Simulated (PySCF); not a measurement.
# Nitrosyl chloride (NClO): NMR shifts and electronic excitations in gas and solvents, part 2 of 2

PySCF 2.14.0. Atoms count from 0. Earlier steps stand in the parts before.

### Step 10. Ultraviolet spectrum: CAM-B3LYP/aug-cc-pVTZ

What the job is given:

```
{"job": {"kind": "uv", "xc": "CAM-B3LYP", "basis": "aug-cc-pVTZ", "ip": false, "dynamic": false}, "charge": 0, "multiplicity": 1}
O     -0.096213     1.070214     0.433375
N     -0.578395     0.147015     0.004251
Cl     0.681169    -1.259938    -0.454725
```

With the program's defaults for keys left out, this is: TDDFT CAM-B3LYP/aug-cc-pVTZ, vertical, gas phase, core orbitals frozen in the response.

Output:

```text
coarse grid: 3776 points
cycle   1  E = -589.9699036239  dE =  4.241e-01  |g| = 8.078e-01  |ddm| = 3.088e+00
cycle   2  E = -589.5732618420  dE =  3.966e-01  |g| = 1.652e+00  |ddm| = 2.661e+00
cycle   3  E = -590.1173691283  dE = -5.441e-01  |g| = 1.862e-01  |ddm| = 1.817e+00
cycle   4  E = -590.1185703910  dE = -1.201e-03  |g| = 1.588e-01  |ddm| = 3.526e-01
cycle   5  E = -590.1239355539  dE = -5.365e-03  |g| = 1.412e-02  |ddm| = 1.692e-01
cycle   6  E = -590.1240474931  dE = -1.119e-04  |g| = 4.348e-03  |ddm| = 3.102e-02
cycle   7  E = -590.1240764920  dE = -2.900e-05  |g| = 1.899e-03  |ddm| = 2.105e-02
cycle   8  E = -590.1240813123  dE = -4.820e-06  |g| = 4.412e-04  |ddm| = 1.010e-02
final grid: 33952 points
cycle   9  E = -590.1270647582  dE = -2.586e-06  |g| = 2.755e-03  |ddm| = 1.786e-02
cycle  10  E = -590.1270626107  dE =  2.148e-06  |g| = 4.400e-03  |ddm| = 7.006e-03
cycle  11  E = -590.1270661346  dE = -3.524e-06  |g| = 4.118e-04  |ddm| = 4.467e-03
cycle  12  E = -590.1270661609  dE = -2.630e-08  |g| = 2.032e-04  |ddm| = 6.015e-04
cycle  13  E = -590.1270661730  dE = -1.206e-08  |g| = 5.159e-05  |ddm| = 3.329e-04
cycle  14  E = -590.1270661755  dE = -2.579e-09  |g| = 1.891e-05  |ddm| = 1.825e-04
cycle  15  E = -590.1270661760  dE = -5.011e-10  |g| = 3.716e-06  |ddm| = 1.069e-04
converged SCF energy = -590.1270661760

Static polarisability (au): isotropic 33.106, principal 22.314 25.038 51.966

Singlet excitations
state   eV       nm        f      main configurations
  1   2.7160    456.5   0.00015   H->L 0.96
  2   4.0935    302.9   0.00002   H-1->L 0.96
  3   4.2802    289.7   0.00037   H-2->L 0.78, H->L+1 0.21
  4   5.0645    244.8   0.00184   H-1->L+1 0.92
  5   5.1464    240.9   0.00035   H-2->L+1 0.99
  6   6.6386    186.8   0.46336   H->L+1 0.64, H-2->L 0.19
  7   8.2816    149.7   0.06372   H->L+2 0.93
  8   8.8276    140.5   0.07900   H-1->L+2 0.43, H-1->L+3 0.26, H-1->L+4 0.11
  9   9.0053    137.7   0.07265   H-2->L+2 0.55, H-2->L+3 0.27, H-2->L+4 0.09
 10   9.0162    137.5   0.03401   H->L+3 0.85

Triplet excitations (Tamm-Dancoff, eV): 1.9473 3.2172 3.8847 3.9622
```

Run time: 4.4 s. Hardware: 1 thread of Arm Neoverse V2, shared host; peak memory 0.46 GiB.

Key values: HOMO -9.98 eV, LUMO -2.46 eV; lowest singlet 2.72 eV.

### Step 11. TDDFT and polarisability: wB97X-D/aug-cc-pVTZ

What the job is given:

```
{"job": {"kind": "uv", "xc": "wB97X-D", "basis": "aug-cc-pVTZ", "ip": true, "dynamic": false}, "charge": 0, "multiplicity": 1}
O     -0.096213     1.070214     0.433375
N     -0.578395     0.147015     0.004251
Cl     0.681169    -1.259938    -0.454725
```

With the program's defaults for keys left out, this is: TDDFT wB97X-D/aug-cc-pVTZ, vertical, gas phase, core orbitals frozen in the response.

Output:

```text
coarse grid: 3776 points
cycle   1  E = -589.9475910448  dE =  4.009e-01  |g| = 8.029e-01  |ddm| = 3.062e+00
cycle   2  E = -589.7109710552  dE =  2.366e-01  |g| = 1.420e+00  |ddm| = 2.403e+00
cycle   3  E = -590.1025005593  dE = -3.915e-01  |g| = 8.269e-02  |ddm| = 1.513e+00
cycle   4  E = -590.1027180275  dE = -2.175e-04  |g| = 7.616e-02  |ddm| = 1.565e-01
cycle   5  E = -590.1039517755  dE = -1.234e-03  |g| = 1.282e-02  |ddm| = 9.007e-02
cycle   6  E = -590.1040403942  dE = -8.862e-05  |g| = 4.077e-03  |ddm| = 2.822e-02
cycle   7  E = -590.1040684813  dE = -2.809e-05  |g| = 1.776e-03  |ddm| = 2.008e-02
cycle   8  E = -590.1040742124  dE = -5.731e-06  |g| = 5.143e-04  |ddm| = 1.066e-02
final grid: 33952 points
cycle   9  E = -590.1109904238  dE = -4.810e-05  |g| = 6.270e-03  |ddm| = 1.011e-01
cycle  10  E = -590.1109847128  dE =  5.711e-06  |g| = 8.415e-03  |ddm| = 1.681e-02
cycle  11  E = -590.1109993324  dE = -1.462e-05  |g| = 7.254e-04  |ddm| = 9.558e-03
cycle  12  E = -590.1109993953  dE = -6.291e-08  |g| = 6.893e-04  |ddm| = 1.547e-03
cycle  13  E = -590.1109994935  dE = -9.819e-08  |g| = 1.151e-04  |ddm| = 8.392e-04
cycle  14  E = -590.1109995030  dE = -9.487e-09  |g| = 4.307e-05  |ddm| = 3.292e-04
cycle  15  E = -590.1109995062  dE = -3.215e-09  |g| = 1.527e-05  |ddm| = 2.412e-04
cycle  16  E = -590.1109995067  dE = -4.211e-10  |g| = 4.880e-06  |ddm| = 9.149e-05
converged SCF energy = -590.1109995067

Static polarisability (au): isotropic 33.131, principal 22.539 25.207 51.646

Singlet excitations
state   eV       nm        f      main configurations
  1   2.7668    448.1   0.00013   H->L 0.96
  2   4.0250    308.0   0.00003   H-1->L 0.96
  3   4.2680    290.5   0.00003   H-2->L 0.80, H->L+1 0.19
  4   5.1398    241.2   0.00201   H-1->L+1 0.92
  5   5.2404    236.6   0.00032   H-2->L+1 0.99
  6   6.7297    184.2   0.48481   H->L+1 0.65, H-2->L 0.17
  7   8.5574    144.9   0.05670   H->L+2 0.88
  8   8.9902    137.9   0.10088   H-1->L+3 0.34, H-1->L+2 0.27, H-1->L+4 0.17
  9   9.1356    135.7   0.00724   H-3->L 0.68, H-5->L 0.18
 10   9.1997    134.8   0.09849   H-2->L+2 0.34, H-2->L+3 0.34, H-2->L+4 0.13

Triplet excitations (Tamm-Dancoff, eV): 2.0439 3.4028 3.8638 3.9066
Vertical ionisation energy (delta-SCF) = 11.2997 eV
Vertical electron affinity (delta-SCF) = 1.2507 eV
```

It took 25 s on 1 thread of Arm Neoverse V2, shared host; peak memory 0.47 GiB.

This run: HOMO -10.45 eV, LUMO -1.76 eV; lowest singlet 2.77 eV.

### Step 12. Run by run: NMR shifts

Shifts (ppm), with basis size and wall time:

```
                           run      O0     N1   Cl2  functions   time
                 PBE0/pcSseg-2  1134.7  711.3  1468        115    4 s
                  KT3/pcSseg-2   946.6  644.2  1378        115  3.2 s
              wB97X-D/pcSseg-2  1175.6  713.2  1460        115  2.7 s
                B97-2/pcSseg-2  1093.2  697.2  1445        115    2 s
   WP04/pcSseg-2 in chloroform  1089.1  724.8  1495        115  2.1 s
wB97X-D/pcSseg-2 in chloroform  1139.9  682.6  1331        115  2.7 s
```

### Step 13. Comparing the runs: electronic excitations

Excitations and ground-state properties, with basis size and wall time:

```
                  run  lowest singlet (eV)  brightest (eV)      f  gap (eV)  α (Å³)  μ (D)  functions   time
     PBE0/aug-cc-pVTZ                 2.81            6.75  0.468      4.97    4.86   1.82        142  4.9 s
CAM-B3LYP/aug-cc-pVTZ                 2.72            6.64  0.463      7.52    4.91   1.80        142  4.4 s
  wB97X-D/aug-cc-pVTZ                 2.77            6.73  0.485      8.69    4.91   1.88        142   25 s
```

Measured dipole: 1.87 D (gas; NIST CCCBDB Release 22 (SRD 101), experimental dipoles).

### Step 14. Outcome

What follows sums up all 2 parts.

```
                                         quantity                        value
                                      point group                           Cs
             rotational constants (main isotopes)        90.03, 5.88, 5.52 GHz
           17O shifts against H2O (PBE0/pcSseg-2)                   1134.7 ppm
           15N shifts against NH3 (PBE0/pcSseg-2)                    711.3 ppm
          35Cl shifts against HCl (PBE0/pcSseg-2)                     1468 ppm
            surface potential, least and greatest           -0.67 V and 1.54 V
                lowest singlet (PBE0/aug-cc-pVTZ)  2.81 eV (442 nm), f = 0.000
         brightest single state of those computed  state 6, 6.75 eV, f = 0.468
                                   lowest triplet                      1.99 eV
range of the shift of Cl2 (wB97X-D/pcSseg-2 runs)             1331 to 1460 ppm
                      range of the lowest singlet              2.72 to 2.81 eV
```

Over 5 steps the energy fell by 0.130 eV; of the close pairs, N1–Cl2 changed most, 1.778 to 1.943 Å. At PBE0/pcSseg-2: The largest span, 2850 ppm, is at Cl2, where the paramagnetic term is -1668 ppm. By nearest atom (PBE0/pcSseg-2), the HOMO sits on Cl2 53 %; N1 24 % and the LUMO on N1 56 %; O0 37 %. The first singlet state (HOMO→LUMO 0.95) lies at 2.81 eV and is dark; of the 10 states computed, the strongest absorption comes from state 6 at 6.75 eV. The lowest triplet lies 0.82 eV below the lowest singlet (triplets in Tamm-Dancoff, singlets in full TDDFT). The dipole moment, 1.82 D, compares with 1.87 D measured. At one level, wB97X-D/pcSseg-2: Across the 2 runs the shift of Cl2 moves most, between 1331 (wB97X-D/pcSseg-2 in chloroform) and 1460 ppm (wB97X-D/pcSseg-2). The lowest singlet runs from 2.72 eV (CAM-B3LYP/aug-cc-pVTZ) to 2.81 eV (PBE0/aug-cc-pVTZ), while the orbital gap spans 4.97 to 8.69 eV: the excitation energy moves far less from run to run than the orbital gap does. The lowest state need not be the same one in every run. For the measured dipole, wB97X-D/aug-cc-pVTZ misses least (0.01 D, 25 s) and CAM-B3LYP/aug-cc-pVTZ most (0.06 D, 4.4 s). One molecule ranks no method: errors cancel, and vibration and temperature are missing from all runs.
